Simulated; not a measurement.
Input file for the program: R-wB97M-V/def2-TZVPPD on C2H4 (SMILES C=C) with ghost functions, monomers drawn apart or pushed together. Files ending in .json are basis or fitting sets from the Basis Set Exchange.

Input:
```yaml
crystal:
  periodic: [false, false, false]
  atoms:
    - {symbol: C, position_ang: [0.64729091, -0.33917359, 0.27888668]}
    - {symbol: C, position_ang: [-0.54019352, 0.23663720, 0.16782548]}
    - {symbol: H, position_ang: [1.49451424, 0.18189544, 0.70759779]}
    - {symbol: H, position_ang: [0.82014564, -1.35622128, -0.05164623]}
    - {symbol: H, position_ang: [-1.38918549, -0.28459501, -0.25755980]}
    - {symbol: H, position_ang: [-0.71309671, 1.25336243, 0.49940167]}
basis:
  gaussian:
    orbitals: def2-TZVPPD.json
    ghost_atoms:
      - {symbol: C, position_ang: [-1.22812150, -0.47091461, 6.33748170]}
      - {symbol: C, position_ang: [0.29635286, -0.41840490, 6.36147931]}
      - {symbol: C, position_ang: [0.83732854, 1.00504270, 6.26236666]}
      - {symbol: H, position_ang: [-1.59560858, -1.49534231, 6.42366993]}
      - {symbol: H, position_ang: [-1.65453516, 0.10767759, 7.16103786]}
      - {symbol: H, position_ang: [-1.61453197, -0.05615181, 5.40373961]}
      - {symbol: H, position_ang: [0.68968898, -1.01426221, 5.53344077]}
      - {symbol: H, position_ang: [0.66534858, -0.88536654, 7.27969880]}
      - {symbol: H, position_ang: [1.92909205, 1.02235366, 6.27006378]}
      - {symbol: H, position_ang: [0.50146523, 1.48557311, 5.34059775]}
      - {symbol: H, position_ang: [0.48852833, 1.61691134, 7.09812507]}
hamiltonian:
  xc: {name: wB97M-V}
scf: {lower_state_search: off}
```

The head of its log:

```
WARN dft: RAYON_NUM_THREADS=1 ignored (pool sized by the plan → 1); use --threads N
Functional definition: wB97M-V
these checks for a lower state are left out or cut short: stability, starts, cluster_reference, orbital_swaps, neighbouring_geometries, increment
integrals: 0.42 GiB planned
1468 factors; their error is unknown
integrals: 0.46 GiB planned
544 factors; integrals over basis functions are off by at most 2.3e-5 eV
mean field: 1.78 GiB planned
mean field evaluation 1: about -2135.3509 eV, gradient 3.4e1 eV
mean field evaluation 2: about -2136.7616 eV, gradient 2.3e1 eV
```

Task: What total energy does the run end on?

Result: -78.5683 hartree.
